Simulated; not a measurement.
## How the elastic constant C13 of trigonal Se moves with the method

No measured elastic constant is used here.

Task: Put these levels in order of the elastic constant C13 that they give for trigonal Se, smallest first: HSE06, LDA at the measured cell, PBE, PBEsol, r²SCAN.

Result: HSE06 (4.36 GPa), PBE (8.90 GPa), LDA at the measured cell (9.65 GPa), r²SCAN (13.3 GPa), PBEsol (28.2 GPa)

Unless a cell is named, each level is at its own relaxed cell (PBE 29.85, PBEsol 24.11, r²SCAN 29.26, HSE06 33.34 Å³/atom).

r²SCAN, HSE06, PBE, PBEsol: the cell comes from a level without a dispersion term, which matters for the spacing of layers, chains or molecules. Values are at the level's own relaxed cell, except for LDA. Its measured cell is stretched for LDA (a tension of 1.3 to 2.5 GPa remains), so its place in the order is not that of LDA at its own cell. Cutoffs and k meshes differ between the levels. The program's density-functional and Hartree–Fock values are scalar-relativistic unless marked +SOC, with PAW data made under PBE.
